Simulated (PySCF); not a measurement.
**Dipole moment and polarisability of 2-chlorothiophene**

Species: 2-chlorothiophene, C₄H₃ClS.
Atom-mapped SMILES: `[Cl:1][c:2]1[cH:3][cH:4][cH:5][s:6]1` (hydrogens: H7 on C3; H8 on C4; H9 on C5)

Geometry (PBE0-D3(BJ)/def2-SVP, Å), atoms numbered from 1 in this order:
```
atom  x, y, z in Å
Cl1    2.731    0.622   -1.024
C2     1.133    0.387   -0.461
C3     0.593   -0.769    0.041
C4    -0.770   -0.595    0.411
C5    -1.227    0.675    0.182
S6    -0.006    1.685   -0.486
H7     1.158   -1.696    0.135
H8    -1.390   -1.387    0.831
H9    -2.221    1.078    0.371
```

Level: CAM-B3LYP/def2-SVPD (PySCF), static field, nuclei fixed, core orbitals frozen in the response. The polarisability tensor in these axes (au):

```
x    92.71  -0.15 -13.22
y    -0.15  79.78  -8.69
z   -13.22  -8.69  56.30
```

Question: What are the eigenvalues, a third of the trace, and Δα (Δα² = ½Σ(αi − αj)² over the three pairs)?

Answer: Principal values 49.70, 81.68 and 97.40 au; mean 76.26 au = 11.30 Å³ = 12.57 × 10⁻⁴⁰ C²·m²/J; Δα = 42.11 au (55 % of the mean).

Question: What is the dipole moment, and where does it point?

Answer: (-1.41, -0.66, 0.63) D, 1.68 D in size, pointing from the negative to the positive side. Measured along this direction, the outermost atoms are Cl1 at the negative end and H8 at the positive end.

Question: Orientational against electronic polarisability at 500 K (dilute gas, rigid molecules)?

Answer: In Gaussian units μ²/3kT = 13.63 Å³ against 11.30 Å³, a ratio of 1.21; the Debye molar polarisation (4π/3)N_A(α + μ²/3kT) is 62.9 cm³/mol, leaving out the vibrational part.

Question: Estimate the molar refractivity from the static electronic polarisability.

Answer: Lorentz–Lorenz: R = (4π/3)N_A α = 2.5225 cm³/(mol·Å³) × 11.30 Å³ = 28.5 cm³/mol, in the limit of long wavelengths.

Question: What depolarisation ratio follows for Rayleigh scattering of linearly polarised light, taking the static tensor?

Answer: ρ = 3Δα²/(45ᾱ² + 4Δα²) = 5318.8/(261701 + 7091.7) = 0.0198.

Geometry: PBE0-D3(BJ)/def2-SVP; no solvent, vibrations or thermal averaging.

Run time: the TDDFT CAM-B3LYP/def2-SVPD run behind this (9 atoms in its input) took 51 s on one thread of Arm Neoverse V2, with a peak memory of 0.76 GiB. The host was shared, so the time is rough.
